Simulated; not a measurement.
Basis-set extrapolation for `CC(O)C#N` (PBE0-D4/def2-TZVP geometry, frozen core, the Gaussian-basis code of the program). Multiplicity 1, RHF reference.

```csv
,def2-TZVPP,def2-QZVPP
HF,-245.911503,-245.922250
MP2 correlation,-0.918405,-0.981884
CCSD(T) correlation,-0.982204,not run
```

Energies in hartree. Use E(X) = E(∞) + A·exp(−7.88·√X) for Hartree–Fock and E(X) = E(∞) + B·X^(−2.97) for correlation, with X = 3 and 4, and add CCSD(T) minus MP2 of the smaller set to the MP2 limit.

Task: What is the CCSD(T) energy at the basis-set limit?

Result: HF limit: -245.922250 + (-0.010747) × 0.13774 = -245.92373. MP2 limit: -0.981884 + (-0.063479) × 0.74074 = -1.02891. Higher-order term: -0.982204 − (-0.918405) = -0.06380. Total: -247.01644 hartree, 322.2 kJ/mol below CCSD(T)/def2-TZVPP.

Wall times of runs on this molecule (10 atoms): PBE0-D4/def2-TZVPP single point, 3.4 s; PBE0-D4/def2-TZVP vibrational analysis, 3 min. They ran on 2 threads of Arm Neoverse V1. The hosts were shared, so the times are rough. The program was a development build.
